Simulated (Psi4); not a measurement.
**C4H6 (1,2-butadiene) at BP86/6-311G(d,p) (sweep point 6)**

Aim: the vertical electron affinity of C4H6 (1,2-butadiene) at BP86/6-311G** (sweep point 6), from 2 runs. 

Program for the calculation: Psi4 1.11.

## 1. The structure to begin with

C4H6 has 10 atoms, charge 0, and is taken as a singlet. As SMILES, `C=C=CC`. The coordinates come from a PBE0-D4/def2-TZVP relaxation.

Bond lengths: C1–C2 1.301 Å, C2–C3 1.301 Å, C3–C4 1.498 Å, C1–H5 1.086 Å, C1–H6 1.086 Å, C3–H7 1.089 Å, C4–H8 1.094 Å, C4–H9 1.090 Å, C4–H10 1.094 Å. Some angles: C1–C2–C3 179.8°, C2–C3–C4 124.8°, C2–C1–H5 121.3°, C2–C1–H6 121.3°, C2–C3–H7 117.8°, C4–C3–H7 117.3°, C3–C4–H8 110.7°, C3–C4–H9 111.2°, C3–C4–H10 110.7°, H5–C1–H6 117.4°.

## 2. A single-point energy at BP86/6-311G(d,p) (sweep point 6)

job.dat reads:

```
memory 1600 MB

molecule system {
  C     -1.028170     1.640200    -0.807680
  C     -0.215030     0.655980    -0.558970
  C      0.595630    -0.329840    -0.305630
  C      0.514080    -1.216670     0.898340
  H     -1.938560     1.489100    -1.379480
  H     -0.821990     2.645600    -0.453790
  H      1.393720    -0.527930    -1.019220
  H      0.380720    -2.261210     0.601840
  H     -0.317990    -0.932190     1.542300
  H      1.437620    -1.163020     1.482300
  symmetry c1
}

set globals {
  basis                6-311G**
  puream               true
  scf_type             pk
  dft_radial_points    99
  dft_spherical_points 590
}

energy("bp86")
```

The run is started by

```console
$ psi4 job.dat job.out -n 1
```

job.out:

```text
[...]
  Running in c1 symmetry.
[...]
  Nuclear repulsion =  102.773155451458933
[...]
  Multiplicity = 1
[...]
  Nalpha       = 15
  Nbeta        = 15
[...]
    Number of basis functions: 108
[...]
   @RKS iter   1:  -155.47383321369813   -1.04913e-01   9.26568e-03 DIIS/ADIIS
[...]
   @RKS iter  10:  -156.00984335852780   -5.84870e-09   3.41937e-07 DIIS
[...]
    Orbital Energies [Eh]
    ---------------------
    Doubly Occupied:
       1A     -9.901552     2A     -9.900685     3A     -9.895363
       4A     -9.893136     5A     -0.732919     6A     -0.671817
       7A     -0.593310     8A     -0.464072     9A     -0.418421
      10A     -0.398176    11A     -0.377430    12A     -0.372301
      13A     -0.335370    14A     -0.236556    15A     -0.223745
[...]
  @RKS Final Energy:  -156.00984335852780
   => Energetics <=
    Nuclear Repulsion Energy =            102.7731554514589334
    One-Electron Energy =                -411.5646397294344752
    Two-Electron Energy =                 176.6978211984643679
    DFT Exchange-Correlation Energy =     -23.9161802790166185
    Empirical Dispersion Energy =           0.0000000000000000
    VV10 Nonlocal Energy =                  0.0000000000000000
    Total Energy =                       -156.0098433585278030
[...]
 Multipole Moments:
 ------------------------------------------------------------------------------------
     Multipole            Electronic (a.u.)      Nuclear  (a.u.)        Total (a.u.)
 ------------------------------------------------------------------------------------
 L = 1.  Multiply by 2.5417464519 to convert [e a0] to [Debye]
 Dipole X            :         -0.2146014            0.2778785            0.0632771
 Dipole Y            :          1.4295689           -1.5603883           -0.1308194
 Dipole Z            :         -1.5239664            1.6109302            0.0869638
 Magnitude           :                                                    0.1693529
[...]
```

Wall time 25 s (1 thread of Intel Xeon at 2.70GHz, shared host); peak memory 0.62 GiB.

## 3. The doublet anion at the same level

input.in reads:

```
memory 1600 mb

molecule molecule1 {
  -1 2
  C     -1.028170     1.640200    -0.807680
  C     -0.215030     0.655980    -0.558970
  C      0.595630    -0.329840    -0.305630
  C      0.514080    -1.216670     0.898340
  H     -1.938560     1.489100    -1.379480
  H     -0.821990     2.645600    -0.453790
  H      1.393720    -0.527930    -1.019220
  H      0.380720    -2.261210     0.601840
  H     -0.317990    -0.932190     1.542300
  H      1.437620    -1.163020     1.482300
  units angstrom
  symmetry c1
}

set basis 6-311G**
set reference uks
set puream true
set scf_type pk
set dft_radial_points 99
set dft_spherical_points 590
set maxiter 100

energy_value = energy("bp86")
print_variables()
```

The run is started by

```console
$ psi4 -i input.in -o input.out -n 1
```

input.out:

```text
[...]
  Running in c1 symmetry.
[...]
  Nuclear repulsion =  102.773155451458933
[...]
  Multiplicity = 2
[...]
  Nalpha       = 16
  Nbeta        = 15
[...]
    Number of basis functions: 108
[...]
   @UKS iter   1:  -155.04688277189658    3.22038e-01   1.14644e-02 DIIS/ADIIS
[...]
   @UKS iter  11:  -155.93290019028836   -1.10409e-07   8.58067e-07 DIIS
[...]
   @S^2 Observed:                7.513051207E-01
[...]
    Orbital Energies [Eh]
    ---------------------
    Alpha Occupied:
       1A     -9.696386     2A     -9.690974     3A     -9.670398
       4A     -9.669472     5A     -0.523494     6A     -0.466462
       7A     -0.389067     8A     -0.260992     9A     -0.214177
      10A     -0.197700    11A     -0.180790    12A     -0.175675
      13A     -0.140577    14A     -0.032509    15A     -0.018949
      16A      0.163518
    Alpha Virtual:
      17A      0.184875    18A      0.202231    19A      0.212006
      20A      0.226406    21A      0.239378    22A      0.258567
      23A      0.275698    24A      0.377540    25A      0.418286
[...]
  @UKS Final Energy:  -155.93290019028836
   => Energetics <=
    Nuclear Repulsion Energy =            102.7731554514589334
    One-Electron Energy =                -417.6569673103385867
    Two-Electron Energy =                 183.0992502003625759
    DFT Exchange-Correlation Energy =     -24.1483385317712731
    Empirical Dispersion Energy =           0.0000000000000000
    VV10 Nonlocal Energy =                  0.0000000000000000
    Total Energy =                       -155.9329001902883647
[...]
 Multipole Moments:
 ------------------------------------------------------------------------------------
     Multipole            Electronic (a.u.)      Nuclear  (a.u.)        Total (a.u.)
 ------------------------------------------------------------------------------------
 L = 1.  Multiply by 2.5417464519 to convert [e a0] to [Debye]
 Dipole X            :         -0.6955833            0.2778785           -0.4177048
 Dipole Y            :          1.9732056           -1.5603883            0.4128173
 Dipole Z            :         -1.6213808            1.6109302           -0.0104506
 Magnitude           :                                                    0.5873710
[...]
```

Run time: 37 s. Hardware: 1 thread of Intel Xeon at 2.70GHz, shared host; peak memory 0.62 GiB.

## 4. Outcome

At BP86/6-311G** (sweep point 6):

```
                                         quantity          value
                       singlet C4H6: total energy  -156.00984 Eh
                      singlet C4H6: dipole moment         0.43 D
                        singlet C4H6: HOMO energy       -6.09 eV
                        singlet C4H6: LUMO energy       -0.58 eV
                      singlet C4H6: HOMO–LUMO gap        5.51 eV
                      doublet anion: total energy  -155.93290 Eh
doublet anion: HOMO energy (highest over α and β)        4.45 eV
 doublet anion: LUMO energy (lowest over α and β)        5.03 eV
                              doublet anion: ⟨S²⟩          0.751
vertical electron affinity (to the doublet anion)      -2.094 eV
```

In words: The anion lies 2.09 eV (48 kcal/mol) above the neutral: the electron isn't bound at this level, and such a value depends on the basis. Without diffuse functions anions come out too high. The HOMO (doublet anion) lies at positive energy, 4.45 eV, as semi-local functionals often give for anions; only total energies tell whether the electron is bound.
